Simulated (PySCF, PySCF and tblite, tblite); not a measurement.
# 2-oxetanone (C₃H₄O₂): a scan of ring puckering, part 2 of 4

PySCF and tblite. Atoms count from 0. The steps go on from the part before.

### Step 10. Shieldings, coordinate held at 33.6: PBE0/pcSseg-1

The job: settings as JSON, then the geometry in Å.

```
{"job": {"kind": "nmr", "xc": "PBE0", "basis": "pcSseg-1", "every": 1, "pop": false}, "charge": 0, "multiplicity": 1}
O      1.890275     1.071731     0.584328
C      0.983309     0.543834     0.050715
C      0.274755    -0.778531     0.008929
C     -0.891907     0.226230    -0.063245
O     -0.022493     1.094188    -0.805276
H      0.367219    -1.467980     0.846993
H      0.410545    -1.275995    -0.943328
H     -1.774230    -0.054299    -0.642986
H     -1.182836     0.650389     0.898425
```

Standard output:

```text
coarse grid: 7912 points
cycle   1  E = -266.6083322980  dE =  9.817e-01  |g| = 8.819e-01  |ddm| = 2.667e+00
cycle   2  E = -266.2588067105  dE =  3.495e-01  |g| = 1.656e+00  |ddm| = 1.686e+00
cycle   3  E = -266.7466056690  dE = -4.878e-01  |g| = 1.837e-01  |ddm| = 1.185e+00
cycle   4  E = -266.7518575312  dE = -5.252e-03  |g| = 9.591e-02  |ddm| = 1.780e-01
cycle   5  E = -266.7533667748  dE = -1.509e-03  |g| = 2.245e-02  |ddm| = 6.332e-02
cycle   6  E = -266.7534744180  dE = -1.076e-04  |g| = 4.446e-03  |ddm| = 1.783e-02
cycle   7  E = -266.7534781505  dE = -3.733e-06  |g| = 1.007e-03  |ddm| = 3.230e-03
final grid: 77528 points
cycle   8  E = -266.8052726820  dE = -1.127e-06  |g| = 1.436e-02  |ddm| = 1.850e-02
cycle   9  E = -266.8051961604  dE =  7.652e-05  |g| = 2.515e-02  |ddm| = 2.292e-02
cycle  10  E = -266.8053088969  dE = -1.127e-04  |g| = 1.754e-03  |ddm| = 1.523e-02
cycle  11  E = -266.8053094235  dE = -5.266e-07  |g| = 4.180e-04  |ddm| = 1.168e-03
cycle  12  E = -266.8053094525  dE = -2.904e-08  |g| = 1.363e-04  |ddm| = 3.667e-04
cycle  13  E = -266.8053094565  dE = -3.973e-09  |g| = 1.844e-05  |ddm| = 1.074e-04
cycle  14  E = -266.8053094565  dE = -7.589e-11  |g| = 4.569e-06  |ddm| = 1.869e-05
converged SCF energy = -266.8053094565

GIAO shielding tensors (ppm)
atom      isotropic    diamagn.    paramagn.     s11        s22        s33       span
  0 O      -82.376     398.772    -481.148   -329.642   -175.212    257.724    587.366
  1 C       15.107     252.039    -236.933    -99.290     58.586     86.024    185.314
  2 C      138.600     250.961    -112.360     89.914    148.348    177.539     87.625
  3 C      128.950     248.156    -119.206     92.547    133.119    161.184     68.637
  4 O       54.517     401.720    -347.202   -143.433     38.130    268.855    412.287
  5 H       29.039      29.398      -0.359     25.185     26.169     35.764     10.580
  6 H       27.979      29.626      -1.647     25.548     27.213     31.176      5.628
  7 H       27.453      29.039      -1.586     24.723     25.634     32.001      7.278
  8 H       28.101      29.693      -1.592     25.070     26.564     32.671      7.600
```

Run time: 8.7 s. Hardware: 1 thread of Intel Xeon at 2.70GHz, shared host; peak memory 0.5 GiB.

In short: HOMO -8.43 eV, LUMO -0.19 eV; dipole 3.69 D.

### Step 11. Shieldings, coordinate held at -27: PBE0/pcSseg-1

The job: settings as JSON, then the geometry in Å.

```
{"job": {"kind": "nmr", "xc": "PBE0", "basis": "pcSseg-1", "every": 1, "pop": false}, "charge": 0, "multiplicity": 1}
O      2.031771     0.937225    -0.504718
C      1.002105     0.549158    -0.077311
C      0.263627    -0.752743     0.117234
C     -0.918579     0.211949    -0.062518
O     -0.081318     1.265970     0.446824
H      0.344061    -1.092480     1.143966
H      0.419258    -1.569570    -0.584610
H     -1.197178     0.388301    -1.101350
H     -1.806090     0.064321     0.555443
```

Standard output:

```text
coarse grid: 7912 points
cycle   1  E = -266.6226693829  dE =  9.698e-01  |g| = 8.723e-01  |ddm| = 2.667e+00
cycle   2  E = -266.2799679297  dE =  3.427e-01  |g| = 1.636e+00  |ddm| = 1.695e+00
cycle   3  E = -266.7564184889  dE = -4.765e-01  |g| = 2.020e-01  |ddm| = 1.212e+00
cycle   4  E = -266.7630947914  dE = -6.676e-03  |g| = 9.308e-02  |ddm| = 1.828e-01
cycle   5  E = -266.7644951800  dE = -1.400e-03  |g| = 2.217e-02  |ddm| = 6.006e-02
cycle   6  E = -266.7646015800  dE = -1.064e-04  |g| = 4.501e-03  |ddm| = 1.768e-02
cycle   7  E = -266.7646054050  dE = -3.825e-06  |g| = 1.020e-03  |ddm| = 3.224e-03
final grid: 77528 points
cycle   8  E = -266.8168511213  dE = -2.364e-06  |g| = 1.436e-02  |ddm| = 1.940e-02
cycle   9  E = -266.8167759160  dE =  7.521e-05  |g| = 2.500e-02  |ddm| = 2.319e-02
cycle  10  E = -266.8168872682  dE = -1.114e-04  |g| = 1.937e-03  |ddm| = 1.529e-02
cycle  11  E = -266.8168879187  dE = -6.504e-07  |g| = 3.966e-04  |ddm| = 1.253e-03
cycle  12  E = -266.8168879445  dE = -2.586e-08  |g| = 1.357e-04  |ddm| = 3.424e-04
cycle  13  E = -266.8168879485  dE = -3.972e-09  |g| = 1.642e-05  |ddm| = 1.079e-04
cycle  14  E = -266.8168879486  dE = -5.991e-11  |g| = 4.502e-06  |ddm| = 1.759e-05
converged SCF energy = -266.8168879486

GIAO shielding tensors (ppm)
atom      isotropic    diamagn.    paramagn.     s11        s22        s33       span
  0 O      -97.683     398.694    -496.377   -348.877   -187.609    243.437    592.314
  1 C       13.632     251.482    -237.850    -97.838     61.282     77.452    175.289
  2 C      140.703     251.671    -110.968     94.875    151.072    176.161     81.286
  3 C      127.755     248.013    -120.258     91.477    129.514    162.275     70.798
  4 O       53.605     401.369    -347.764   -152.516     53.630    259.701    412.217
  5 H       27.974      29.696      -1.722     25.879     26.902     31.141      5.262
  6 H       29.017      29.477      -0.460     25.370     26.436     35.245      9.874
  7 H       27.872      29.645      -1.773     25.121     26.350     32.146      7.025
  8 H       27.544      29.082      -1.538     25.001     25.698     31.933      6.932
```

Run time: 10 s. Hardware: 1 thread of Intel Xeon at 2.70GHz, shared host; peak memory 0.5 GiB.

Key values: HOMO -8.36 eV, LUMO -0.13 eV; dipole 3.86 D.

### Step 12. Shieldings, coordinate held at -13.8: PBE0/pcSseg-1

The job: settings as JSON, then the geometry in Å.

```
{"job": {"kind": "nmr", "xc": "PBE0", "basis": "pcSseg-1", "every": 1, "pop": false}, "charge": 0, "multiplicity": 1}
O      2.141634     0.908876    -0.249271
C      1.022878     0.573056    -0.050749
C      0.259246    -0.730777     0.087924
C     -0.947649     0.202693    -0.059806
O     -0.089808     1.336116     0.171015
H      0.364857    -1.147166     1.085385
H      0.421868    -1.499970    -0.662117
H     -1.371781     0.239707    -1.063480
H     -1.738045     0.137983     0.689143
```

Standard output:

```text
coarse grid: 7912 points
cycle   1  E = -266.6392701949  dE =  9.619e-01  |g| = 8.647e-01  |ddm| = 2.667e+00
cycle   2  E = -266.2937340661  dE =  3.455e-01  |g| = 1.629e+00  |ddm| = 1.764e+00
cycle   3  E = -266.7684925180  dE = -4.748e-01  |g| = 2.282e-01  |ddm| = 1.300e+00
cycle   4  E = -266.7773720171  dE = -8.879e-03  |g| = 9.010e-02  |ddm| = 1.898e-01
cycle   5  E = -266.7786597006  dE = -1.288e-03  |g| = 2.213e-02  |ddm| = 5.599e-02
cycle   6  E = -266.7787675512  dE = -1.079e-04  |g| = 4.570e-03  |ddm| = 1.754e-02
cycle   7  E = -266.7787715200  dE = -3.969e-06  |g| = 1.022e-03  |ddm| = 3.237e-03
final grid: 77528 points
cycle   8  E = -266.8304671406  dE = -6.167e-06  |g| = 1.351e-02  |ddm| = 1.746e-02
cycle   9  E = -266.8304051399  dE =  6.200e-05  |g| = 2.297e-02  |ddm| = 2.151e-02
cycle  10  E = -266.8304990828  dE = -9.394e-05  |g| = 1.927e-03  |ddm| = 1.420e-02
cycle  11  E = -266.8304997311  dE = -6.482e-07  |g| = 3.711e-04  |ddm| = 1.223e-03
cycle  12  E = -266.8304997533  dE = -2.227e-08  |g| = 1.302e-04  |ddm| = 3.062e-04
cycle  13  E = -266.8304997570  dE = -3.685e-09  |g| = 1.564e-05  |ddm| = 1.069e-04
cycle  14  E = -266.8304997571  dE = -5.036e-11  |g| = 5.294e-06  |ddm| = 1.732e-05
converged SCF energy = -266.8304997571

GIAO shielding tensors (ppm)
atom      isotropic    diamagn.    paramagn.     s11        s22        s33       span
  0 O     -103.303     398.444    -501.748   -348.227   -181.119    219.437    567.664
  1 C       14.556     250.698    -236.141    -94.323     66.654     71.339    165.662
  2 C      143.523     253.461    -109.937    102.315    153.879    174.375     72.060
  3 C      127.487     247.652    -120.165     92.992    125.568    163.902     70.910
  4 O       48.216     400.825    -352.609   -167.905     70.893    241.658    409.563
  5 H       28.045      29.829      -1.784     25.887     26.772     31.475      5.588
  6 H       28.759      29.693      -0.934     25.580     26.742     33.954      8.374
  7 H       27.574      29.417      -1.844     25.171     25.929     31.621      6.450
  8 H       27.574      29.096      -1.521     25.294     25.650     31.780      6.486
```

Run time: 9.2 s. Hardware: 1 thread of Intel Xeon at 2.70GHz, shared host; peak memory 0.49 GiB.

This run: HOMO -8.25 eV, LUMO 0.08 eV; dipole 4.16 D.

### Step 13. Shieldings, coordinate held at -0: PBE0/pcSseg-1

The job: settings as JSON, then the geometry in Å.

```
{"job": {"kind": "nmr", "xc": "PBE0", "basis": "pcSseg-1", "every": 1, "pop": false}, "charge": 0, "multiplicity": 1}
O      2.167789     0.912133     0.004181
C      1.028382     0.582832    -0.014398
C      0.258506    -0.724140     0.076019
C     -0.956140     0.199996    -0.064969
O     -0.087837     1.345983    -0.135246
H      0.359805    -1.243163     1.025289
H      0.436305    -1.415836    -0.742698
H     -1.538677     0.095525    -0.980795
H     -1.615785     0.262392     0.800805
```

Standard output:

```text
coarse grid: 7912 points
cycle   1  E = -266.6436966758  dE =  9.601e-01  |g| = 8.627e-01  |ddm| = 2.666e+00
cycle   2  E = -266.2957761832  dE =  3.479e-01  |g| = 1.629e+00  |ddm| = 1.801e+00
cycle   3  E = -266.7715546235  dE = -4.758e-01  |g| = 2.366e-01  |ddm| = 1.342e+00
cycle   4  E = -266.7811939510  dE = -9.639e-03  |g| = 8.921e-02  |ddm| = 1.917e-01
cycle   5  E = -266.7824488039  dE = -1.255e-03  |g| = 2.214e-02  |ddm| = 5.440e-02
cycle   6  E = -266.7825572546  dE = -1.085e-04  |g| = 4.586e-03  |ddm| = 1.740e-02
cycle   7  E = -266.7825612684  dE = -4.014e-06  |g| = 1.010e-03  |ddm| = 3.247e-03
final grid: 77528 points
cycle   8  E = -266.8344591557  dE = -4.570e-06  |g| = 1.380e-02  |ddm| = 1.779e-02
cycle   9  E = -266.8343941347  dE =  6.502e-05  |g| = 2.350e-02  |ddm| = 2.210e-02
cycle  10  E = -266.8344923225  dE = -9.819e-05  |g| = 2.109e-03  |ddm| = 1.468e-02
cycle  11  E = -266.8344931008  dE = -7.784e-07  |g| = 3.665e-04  |ddm| = 1.314e-03
cycle  12  E = -266.8344931227  dE = -2.181e-08  |g| = 1.281e-04  |ddm| = 2.921e-04
cycle  13  E = -266.8344931263  dE = -3.607e-09  |g| = 1.417e-05  |ddm| = 1.053e-04
cycle  14  E = -266.8344931263  dE = -4.650e-11  |g| = 4.973e-06  |ddm| = 1.602e-05
converged SCF energy = -266.8344931263

GIAO shielding tensors (ppm)
atom      isotropic    diamagn.    paramagn.     s11        s22        s33       span
  0 O     -101.905     398.296    -500.200   -341.843   -173.896    210.025    551.867
  1 C       15.765     250.409    -234.644    -92.723     69.535     70.484    163.206
  2 C      144.650     254.413    -109.763    105.750    152.917    175.284     69.534
  3 C      128.054     247.450    -119.396     94.755    124.437    164.972     70.217
  4 O       45.402     400.596    -355.194   -174.953     76.240    234.920    409.873
  5 H       28.336      29.855      -1.519     25.659     26.853     32.496      6.837
  6 H       28.338      29.840      -1.502     25.654     26.846     32.514      6.860
  7 H       27.528      29.181      -1.653     25.276     25.682     31.626      6.351
  8 H       27.533      29.196      -1.663     25.295     25.676     31.628      6.334
```

Wall time 9.5 s (1 thread of Intel Xeon at 2.70GHz, shared host); peak memory 0.5 GiB.

Key values: HOMO -8.21 eV, LUMO 0.21 eV; dipole 4.27 D.

### Step 14. Shieldings, coordinate held at 13.8: PBE0/pcSseg-1

The job: settings as JSON, then the geometry in Å.

```
{"job": {"kind": "nmr", "xc": "PBE0", "basis": "pcSseg-1", "every": 1, "pop": false}, "charge": 0, "multiplicity": 1}
O      2.120899     0.951402     0.242698
C      1.019928     0.577269     0.015802
C      0.259809    -0.735241     0.059129
C     -0.947105     0.200547    -0.071589
O     -0.063650     1.277414    -0.437074
H      0.351721    -1.349630     0.950717
H      0.444093    -1.329583    -0.830959
H     -1.672635    -0.007685    -0.858745
H     -1.453784     0.421421     0.867928
```

Standard output:

```text
coarse grid: 7912 points
cycle   1  E = -266.6392866332  dE =  9.629e-01  |g| = 8.646e-01  |ddm| = 2.668e+00
cycle   2  E = -266.2940486761  dE =  3.452e-01  |g| = 1.629e+00  |ddm| = 1.765e+00
cycle   3  E = -266.7684565824  dE = -4.744e-01  |g| = 2.281e-01  |ddm| = 1.301e+00
cycle   4  E = -266.7773308977  dE = -8.874e-03  |g| = 9.006e-02  |ddm| = 1.898e-01
cycle   5  E = -266.7786175938  dE = -1.287e-03  |g| = 2.214e-02  |ddm| = 5.602e-02
cycle   6  E = -266.7787254825  dE = -1.079e-04  |g| = 4.565e-03  |ddm| = 1.755e-02
cycle   7  E = -266.7787294426  dE = -3.960e-06  |g| = 1.021e-03  |ddm| = 3.237e-03
final grid: 77528 points
cycle   8  E = -266.8304571329  dE = -5.623e-06  |g| = 1.354e-02  |ddm| = 1.791e-02
cycle   9  E = -266.8303942360  dE =  6.290e-05  |g| = 2.309e-02  |ddm| = 2.153e-02
cycle  10  E = -266.8304892220  dE = -9.499e-05  |g| = 2.004e-03  |ddm| = 1.434e-02
cycle  11  E = -266.8304899242  dE = -7.022e-07  |g| = 3.740e-04  |ddm| = 1.261e-03
cycle  12  E = -266.8304899470  dE = -2.278e-08  |g| = 1.294e-04  |ddm| = 3.073e-04
cycle  13  E = -266.8304899506  dE = -3.631e-09  |g| = 1.472e-05  |ddm| = 1.021e-04
cycle  14  E = -266.8304899507  dE = -4.508e-11  |g| = 5.183e-06  |ddm| = 1.708e-05
converged SCF energy = -266.8304899507

GIAO shielding tensors (ppm)
atom      isotropic    diamagn.    paramagn.     s11        s22        s33       span
  0 O     -103.306     398.451    -501.757   -348.483   -180.859    219.425    567.908
  1 C       14.586     250.693    -236.107    -94.305     66.650     71.412    165.717
  2 C      143.553     253.472    -109.919    102.355    153.894    174.410     72.055
  3 C      127.503     247.661    -120.158     93.009    125.564    163.935     70.925
  4 O       48.355     400.841    -352.487   -167.678     70.913    241.828    409.506
  5 H       28.758      29.704      -0.946     25.577     26.742     33.954      8.376
  6 H       28.045      29.815      -1.770     25.884     26.775     31.477      5.593
  7 H       27.580      29.098      -1.518     25.297     25.657     31.785      6.488
  8 H       27.579      29.440      -1.861     25.175     25.936     31.626      6.450
```

It took 8.9 s on 1 thread of Intel Xeon at 2.70GHz, shared host; peak memory 0.49 GiB.

Key values: HOMO -8.25 eV, LUMO 0.08 eV; dipole 4.16 D.

### Step 15. Shieldings, coordinate held at 27: PBE0/pcSseg-1

The job: settings as JSON, then the geometry in Å.

```
{"job": {"kind": "nmr", "xc": "PBE0", "basis": "pcSseg-1", "every": 1, "pop": false}, "charge": 0, "multiplicity": 1}
O      1.994314     1.027579     0.468417
C      0.999024     0.560078     0.038963
C      0.267860    -0.760290     0.028018
C     -0.917262     0.213148    -0.067408
O     -0.033649     1.161526    -0.692451
H      0.360430    -1.433710     0.877835
H      0.427804    -1.282183    -0.909224
H     -1.753379    -0.052468    -0.716992
H     -1.276583     0.574948     0.896018
```

Standard output:

```text
coarse grid: 7912 points
cycle   1  E = -266.6228070535  dE =  9.693e-01  |g| = 8.724e-01  |ddm| = 2.667e+00
cycle   2  E = -266.2796918157  dE =  3.431e-01  |g| = 1.636e+00  |ddm| = 1.697e+00
cycle   3  E = -266.7565992252  dE = -4.769e-01  |g| = 2.021e-01  |ddm| = 1.214e+00
cycle   4  E = -266.7632762575  dE = -6.677e-03  |g| = 9.318e-02  |ddm| = 1.829e-01
cycle   5  E = -266.7646799637  dE = -1.404e-03  |g| = 2.219e-02  |ddm| = 6.016e-02
cycle   6  E = -266.7647865257  dE = -1.066e-04  |g| = 4.502e-03  |ddm| = 1.769e-02
cycle   7  E = -266.7647903540  dE = -3.828e-06  |g| = 1.020e-03  |ddm| = 3.226e-03
final grid: 77528 points
cycle   8  E = -266.8168739937  dE = -1.498e-06  |g| = 1.431e-02  |ddm| = 1.822e-02
cycle   9  E = -266.8167994090  dE =  7.458e-05  |g| = 2.491e-02  |ddm| = 2.293e-02
cycle  10  E = -266.8169098664  dE = -1.105e-04  |g| = 1.937e-03  |ddm| = 1.524e-02
cycle  11  E = -266.8169105161  dE = -6.497e-07  |g| = 4.046e-04  |ddm| = 1.255e-03
cycle  12  E = -266.8169105434  dE = -2.730e-08  |g| = 1.298e-04  |ddm| = 3.444e-04
cycle  13  E = -266.8169105471  dE = -3.654e-09  |g| = 1.719e-05  |ddm| = 1.039e-04
cycle  14  E = -266.8169105471  dE = -6.241e-11  |g| = 4.489e-06  |ddm| = 1.781e-05
converged SCF energy = -266.8169105471

GIAO shielding tensors (ppm)
atom      isotropic    diamagn.    paramagn.     s11        s22        s33       span
  0 O      -97.781     398.705    -496.486   -348.774   -187.924    243.355    592.129
  1 C       13.611     251.478    -237.867    -97.878     61.237     77.473    175.351
  2 C      140.667     251.677    -111.010     94.821    151.076    176.104     81.283
  3 C      127.755     248.011    -120.257     91.499    129.520    162.245     70.746
  4 O       53.575     401.409    -347.834   -152.650     53.679    259.696    412.345
  5 H       29.013      29.487      -0.474     25.367     26.432     35.239      9.871
  6 H       27.970      29.681      -1.710     25.878     26.897     31.136      5.258
  7 H       27.541      29.072      -1.531     25.001     25.693     31.931      6.930
  8 H       27.868      29.655      -1.787     25.116     26.345     32.143      7.027
```

Run time: 9.3 s. Hardware: 1 thread of Intel Xeon at 2.70GHz, shared host; peak memory 0.5 GiB.

This run: HOMO -8.36 eV, LUMO -0.13 eV; dipole 3.86 D.

(Part 2 of 4 ends here.)
